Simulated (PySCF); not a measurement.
Gas-phase reaction: 2 C2H2 (acetylene) + 2 O2 → CH3COOH + 2 CO

Method: PySCF energies plus ideal-gas RRHO corrections (1 bar). Table values come from the NASA 1993 polynomials. † marks an energy on the PBE0/def2-TZVP geometry and frequencies; other levels use their own. CCSD(T) freezes the core. 6-31G* has spherical d functions here. Open shells (unrestricted): O2 (multiplicity 3); the rest are closed-shell singlets. B3LYP is the form with VWN-RPA correlation. CCSD(T) isn't extrapolated to the basis-set limit.

Levels: a) B3LYP/6-31G*; b) CCSD(T)/def2-SVP†; c) BLYP/def2-TZVP†; d) PBE/def2-SVP; e) PBE0/def2-SVP†.

### Question
Order the levels by the distance of their ΔH°(298 K) from the table for this reaction, closest first.

### Answer
b (-13 kJ), e (+37 kJ), a (+55 kJ), d (+74 kJ), c (+104 kJ)

The table gives -1110 kJ. The order holds for this reaction alone, and for the 1993 entries, some of which have been revised since.
